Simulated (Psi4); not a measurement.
**C3H8O2 (2-methoxyethanol): M06-L/def2-SVP**

What is the energy change on altering one bond length of C3H8O2 (2-methoxyethanol) at M06-L/def2-SVP? 

The results are computed with Psi4 1.11.

2 further runs of the same task are left out: 2 set aside as unsound or not needed.

## 1. The molecule

C3H8O2 has 13 atoms, charge 0, and is taken as a singlet. SMILES: `COCCO`. The coordinates come from a PBE0-D4/def2-TZVP relaxation. This is a higher conformer, about 14 kJ/mol above the lowest found by a separate search.

Bond lengths: C1–O2 1.400 Å, O2–C3 1.400 Å, C3–C4 1.514 Å, C4–O5 1.410 Å, C1–H6 1.090 Å, C1–H7 1.099 Å, C1–H8 1.099 Å, C3–H9 1.104 Å, C3–H10 1.100 Å, C4–H11 1.097 Å, C4–H12 1.092 Å, O5–H13 0.960 Å. Some angles: C1–O2–C3 112.6°, O2–C3–C4 108.4°, C3–C4–O5 111.7°, O2–C1–H6 107.6°, O2–C1–H7 111.5°, O2–C1–H8 111.5°, O2–C3–H9 110.5°, O2–C3–H10 111.2°, C4–C3–H9 109.9°, C4–C3–H10 109.6°.

## 2. Energy and gradient at M06-L/def2-SVP

The input, calc.inp:

```
memory 1600 mb

molecule molecule1 {
  0 1
  C      1.500200     1.121600     0.970800
  O      0.162300     0.848100     0.662000
  C      0.024000    -0.208700    -0.245700
  C     -1.449900    -0.403900    -0.532700
  O     -1.668200    -1.449700    -1.452500
  H      1.513200     1.951300     1.677800
  H      1.992500     0.253600     1.431600
  H      2.070300     1.406800     0.075800
  H      0.451300    -1.136400     0.173800
  H      0.558800     0.001400    -1.184200
  H     -1.986600    -0.567200     0.410500
  H     -1.854700     0.501700    -0.988300
  H     -1.427800    -2.279900    -1.033700
  symmetry c1
}

set {
  basis                def2-SVP
  puream               true
  e_convergence        1e-09
  d_convergence        1e-08
  scf_type             pk
  dft_radial_points    99
  dft_spherical_points 590
}

e, wfn = gradient("m06-l", return_wfn=True)
oeprop(wfn, "DIPOLE", "MULLIKEN_CHARGES", "QUADRUPOLE", title="M06-L")
```

Started as:

```bash
psi4 -n 1 calc.inp calc.out
```

calc.out:

```text
[...]
  Running in c1 symmetry.
[...]
  Nuclear repulsion =  189.566255657449375
[...]
  Multiplicity = 1
[...]
  Nalpha       = 21
  Nbeta        = 21
[...]
    Number of basis functions: 110
[...]
   @RKS iter   1:  -268.97012824301379   -2.75271e-01   7.40679e-03 DIIS/ADIIS
[...]
   @RKS iter  12:  -269.30805028335004   -3.92220e-12   6.78224e-09 DIIS
[...]
  @RKS Final Energy:  -269.30805028335004
   => Energetics <=
    Nuclear Repulsion Energy =            189.5662556574493749
    One-Electron Energy =                -741.8313542012358539
    Two-Electron Energy =                 319.4219275676558709
    DFT Exchange-Correlation Energy =     -36.4648793072193911
    Empirical Dispersion Energy =           0.0000000000000000
    VV10 Nonlocal Energy =                  0.0000000000000000
    Total Energy =                       -269.3080502833500418
[...]
  -Total Gradient:
     Atom            X                  Y                   Z
    ------   -----------------  -----------------  -----------------
       1        0.009777102097     0.001544411497     0.001804637333
       2       -0.002004460449    -0.000561915203    -0.000540635451
       3        0.007460944005    -0.005881492849    -0.004307906002
       4       -0.005458874943     0.009727794146     0.005402248325
       5        0.000577549328    -0.004511580255     0.001681614191
       6       -0.001260543191    -0.003229619609    -0.002809466146
       7       -0.003470742519     0.003002745165    -0.002052509844
       8       -0.003737377492    -0.001312690840     0.003075438984
       9       -0.002607454067     0.005003976876    -0.000603552006
      10       -0.003216826513     0.000475867841     0.004915132040
      11        0.002682542540    -0.001251291891    -0.005122450341
      12        0.002190807814    -0.004480614563     0.000823711322
[...]
 Multipole Moments:
 ------------------------------------------------------------------------------------
     Multipole            Electronic (a.u.)      Nuclear  (a.u.)        Total (a.u.)
 ------------------------------------------------------------------------------------
 L = 1.  Multiply by 2.5417464519 to convert [e a0] to [Debye]
 Dipole X            :         -2.7880603            3.3866269            0.5985666
 Dipole Y            :         -0.7758837            0.4541565           -0.3217272
 Dipole Z            :         -1.0902802            1.4887119            0.3984316
 Magnitude           :                                                    0.7877424
 L = 2.  Multiply by 1.3450342976 to convert [e a0^2] to [Debye ang]
 Quadrupole XX       :       -260.8438984          237.9734226          -22.8704758
 Quadrupole XY       :       -152.7426131          153.3749859            0.6323728
[...]
```

Run time: 56 s. Hardware: 1 thread of Intel Xeon 6975P-C (Granite Rapids), shared host; peak memory 0.57 GiB.

## 3. The distorted shape

The input, input.inp:

```
memory 1.6 GB

molecule system {
  0 1
  C      1.569347     1.649976     1.424629
  O      0.231447     1.376476     1.115829
  C      0.024000    -0.208700    -0.245700
  C     -1.449900    -0.403900    -0.532700
  O     -1.668200    -1.449700    -1.452500
  H      1.582347     2.479676     2.131629
  H      2.061647     0.781976     1.885429
  H      2.139447     1.935176     0.529629
  H      0.451300    -1.136400     0.173800
  H      0.558800     0.001400    -1.184200
  H     -1.986600    -0.567200     0.410500
  H     -1.854700     0.501700    -0.988300
  H     -1.427800    -2.279900    -1.033700
  symmetry c1
  no_reorient
  no_com
}

set globals {
  reference rks
  puream true
  e_convergence 1e-09
  d_convergence 1e-08
  scf_type pk
  dft_radial_points 99
  dft_spherical_points 590
}

E, wfn = gradient("m06-l/def2-SVP", return_wfn=True)
oeprop(wfn, "MAYER_INDICES", "DIPOLE", "MULLIKEN_CHARGES")
```

Started as:

```bash
psi4 -i input.inp -o input.out -n 1
```

input.out:

```text
[...]
  Running in c1 symmetry.
[...]
  Nuclear repulsion =  173.488853159232832
[...]
  Multiplicity = 1
[...]
  Nalpha       = 21
  Nbeta        = 21
[...]
    Number of basis functions: 110
[...]
   @RKS iter   1:  -268.88984776067963   -6.81231e-01   7.24625e-03 ADIIS/DIIS
[...]
   @RKS iter  13:  -269.21314532468591   -1.98952e-12   4.62825e-09 DIIS
[...]
  @RKS Final Energy:  -269.21314532468591
   => Energetics <=
    Nuclear Repulsion Energy =            173.4888531592328320
    One-Electron Energy =                -709.9242789056795573
    Two-Electron Energy =                 303.4959237099192251
    DFT Exchange-Correlation Energy =     -36.2736432881583823
    Empirical Dispersion Energy =           0.0000000000000000
    VV10 Nonlocal Energy =                  0.0000000000000000
    Total Energy =                       -269.2131453246859110
[...]
  -Total Gradient:
     Atom            X                  Y                   Z
    ------   -----------------  -----------------  -----------------
       1        0.020245940277     0.023269416571     0.020792144833
       2        0.004542594703     0.040891710892     0.034803123053
       3        0.002879946351    -0.012603545474    -0.010789612239
       4       -0.004091805332    -0.012055545966    -0.012673331605
       5       -0.007410125894    -0.005523457764     0.001493735343
       6        0.001805412032    -0.006519698628    -0.005418151981
       7       -0.006821762516     0.000509730563    -0.004976850389
       8       -0.007113969715    -0.004456819552     0.000951613856
       9       -0.004592742858    -0.009867070775    -0.012765897266
      10       -0.005577530361    -0.013522849107    -0.006629179958
      11        0.003684629810    -0.000410386056    -0.003319236281
      12        0.003208357374    -0.003140324068     0.001075359592
[...]
 Multipole Moments:
 ------------------------------------------------------------------------------------
     Multipole            Electronic (a.u.)      Nuclear  (a.u.)        Total (a.u.)
 ------------------------------------------------------------------------------------
 L = 1.  Multiply by 2.5417464519 to convert [e a0] to [Debye]
 Dipole X            :         17.6434998          -17.2133282            0.4301716
 Dipole Y            :        -14.6696558           13.8987316           -0.7709242
 Dipole Z            :         -5.8526775            5.8747674            0.0220898
 Magnitude           :                                                    0.8830967
[...]
```

Wall time 54 s (1 thread of Intel Xeon 6975P-C (Granite Rapids), shared host); peak memory 0.58 GiB.

## 4. Summary of results

Level: M06-L/def2-SVP.

```
                                                         quantity          value
                                        first shape: total energy  -269.30805 Eh
                                       first shape: dipole moment         2.00 D
                                         first shape: HOMO energy       -6.12 eV
                                         first shape: LUMO energy        1.48 eV
                                       first shape: HOMO–LUMO gap        7.60 eV
                            first shape: largest force on an atom     0.637 eV/Å
                                    distorted shape: total energy  -269.21315 Eh
                                   distorted shape: dipole moment         2.24 D
                                     distorted shape: HOMO energy       -5.42 eV
                                     distorted shape: LUMO energy       -2.83 eV
                                   distorted shape: HOMO–LUMO gap        2.58 eV
                        distorted shape: largest force on an atom     2.771 eV/Å
energy change with the O2–C3 bond stretched from 1.400 to 2.100 Å       2.582 eV
```

In words: One bond (distorted shape) is far stretched, which a spin-restricted single reference describes badly; a broken-symmetry solution may lie lower. With the O2–C3 bond stretched from 1.400 to 2.100 Å the energy rises by 2.58 eV (249 kJ/mol). The first shape isn't relaxed at this level, so the change isn't measured from a minimum. A restricted reference can't describe the breaking bond well at this length. The largest force (first shape) is 0.64 eV/Å: the shape isn't a stationary point for this species at this level.
